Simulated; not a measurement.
in.yaml

```yaml
crystal:
  periodic: [false, false, false]
  atoms:
    - {symbol: Al, position_ang: [0.000000, 0.000000, 1.029635]}
    - {symbol: N, position_ang: [0.000000, 0.000000, -3.639365]}
    - {symbol: H, position_ang: [0.000000, 0.000000, 2.609730]}
basis:
  gaussian: {orbitals: cc-pVDZ}
magnetization: {spin_polarized: false, initial_magnetization: 1}
correlation: {method: fic_mrcisd_q, electrons: outside_noble_gas, active_space: {window: {electrons: 3, orbitals: 3}}}
```

```sh
$ dft run in.yaml --threads 1 --pin off --events-out ev --progress --plain --max-ram 8192MiB --backend cpu
```

Output:

```
360 factors; integrals over basis functions are off by at most 1.1e-3 eV
mean field evaluation 1: about -8046.0564 eV, gradient 5.0e1 eV
mean field evaluation 2: about -8046.0592 eV, gradient 5.0e1 eV
mean field evaluation 4: about -8040.4024 eV, gradient 6.1e1 eV
mean field evaluation 8: about -8070.7843 eV, gradient 1.4e1 eV
mean field evaluation 16: about -8073.6686 eV, gradient 1.2e-6 eV
mean field evaluation 32: about -8073.6022 eV, gradient 1.7e0 eV
mean field evaluation 64: about -8073.6678 eV, gradient 6.2e-2 eV
mean field evaluation 96: about -8073.6407 eV, gradient 1.1e-3 eV
mean field evaluation 128: about -8073.6686 eV, gradient 1.3e-2 eV
mean field evaluation 160: about -8073.6407 eV, gradient 3.2e-6 eV
...
contracted CI cycle   4: correlation -4.25290359 eV, -0.1562913241 hartree, residual 5.84e-1 eV
contracted CI cycle   5: correlation -4.27208300 eV, -0.1569961547 hartree, residual 5.53e-1 eV
contracted CI cycle   6: correlation -4.28263011 eV, -0.1573837536 hartree, residual 2.89e-1 eV
contracted CI cycle   7: correlation -4.28485338 eV, -0.1574654574 hartree, residual 1.64e-1 eV
contracted CI cycle   8: correlation -4.28555073 eV, -0.1574910846 hartree, residual 9.46e-2 eV
contracted CI cycle   9: correlation -4.28574989 eV, -0.1574984034 hartree, residual 3.76e-2 eV
contracted CI cycle  10: correlation -4.28578110 eV, -0.1574995504 hartree, residual 1.35e-2 eV
contracted CI cycle  11: correlation -4.28578513 eV, -0.1574996987 hartree, residual 5.69e-3 eV
contracted CI cycle  12: correlation -4.28578577 eV, -0.1574997219 hartree, residual 2.03e-3 eV
contracted CI cycle  13: correlation -4.28578585 eV, -0.1574997248 hartree, residual 6.88e-4 eV
state -8074.13252794 eV, -296.7188975582 hartree; corrected -8078.93378415 eV, -296.8953404697 hartree
state -8074.58226101 eV, -296.7354249436 hartree; corrected -8079.27540411 eV, -296.9078947716 hartree
the orbitals are reached from those of the next higher spin: the first search ends at -8074.20612874 eV, -296.7216023377 hartree
Total energy: -8079.27540411 eV, -296.9078947716 hartree
```

Natural occupations: 1.0000 1.0000 1.0000.

Ran on 1 thread of AMD EPYC 7R13, shared host: 4.6 s wall, 0.13 GiB peak host memory.
